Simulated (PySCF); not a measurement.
The numbers are results of B3LYP-D3(BJ)/def2-TZVP (PySCF 2.14.0), not measurements. Gas-phase values, no solvent. B3LYP has the VWN-RPA correlation part, as in Gaussian. Excitations are Tamm–Dancoff values on a coarser integration grid. The basis has no diffuse functions, so Rydberg states are missing or too high.

Reference species (SMILES): `FC(F)(F)F` (neutral, multiplicity 1).

HOMO–LUMO gap: 14.51 eV
brightest of the four lowest singlets (TDA): 14.47 eV

Changed species: `C(F)(F)F` (1 of 4 F replaced by H; the reference has 0 of 4 F replaced by H).

What does the change do to the HOMO–LUMO gap and brightest of the four lowest singlets (TDA)?

the HOMO–LUMO gap falls by 1.84 eV, to 12.67 eV; the brightest of the four lowest singlets (TDA) falls by 2.77 eV, to 11.70 eV.
